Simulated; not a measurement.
C4H5F (`CC1(F)C=C1`), relaxed with RKS PBE-D4/def2-SVP from a rough embedded geometry. The force threshold is 0.03 eV/Å; the program also tests the step.

The species carries charge 0 and has multiplicity 1.

Start:

```xyz
10

C    -0.761    0.547    0.851
C    -0.031    0.246   -0.392
F    -0.293    1.130   -1.392
C     0.361   -1.054   -0.842
C     1.290   -0.325   -0.366
H    -1.832    0.441    0.695
H    -0.500    1.489    1.251
H    -0.489   -0.245    1.633
H    -0.046   -2.028   -1.235
H     2.303   -0.202   -0.202
```

```json
{"step": "1", "energy (eV)": "-6930.3312", "largest force (eV/Å)": "3.323", "largest move (Å)": "0.000"}
{"step": "2", "energy (eV)": "-6930.7369", "largest force (eV/Å)": "0.970", "largest move (Å)": "0.109"}
{"step": "3", "energy (eV)": "-6930.7905", "largest force (eV/Å)": "0.117", "largest move (Å)": "0.045"}
{"step": "4", "energy (eV)": "-6930.7927", "largest force (eV/Å)": "0.104", "largest move (Å)": "0.021"}
{"step": "5", "energy (eV)": "-6930.7936", "largest force (eV/Å)": "0.052", "largest move (Å)": "0.015"}
{"step": "6", "energy (eV)": "-6930.7937", "largest force (eV/Å)": "0.010", "largest move (Å)": "0.003"}
```

End:

```xyz
10

C    -0.794    0.532    0.896
C    -0.016    0.221   -0.362
F    -0.337    1.176   -1.337
C     0.355   -1.129   -0.850
C     1.345   -0.363   -0.427
H    -1.884    0.511    0.690
H    -0.542    1.547    1.265
H    -0.569   -0.201    1.693
H     0.022   -2.074   -1.297
H     2.421   -0.220   -0.271
```

Hardware: 2 threads of an Arm Neoverse V1 on a shared host. Wall time 12 s, peak host memory 0.18 GiB.
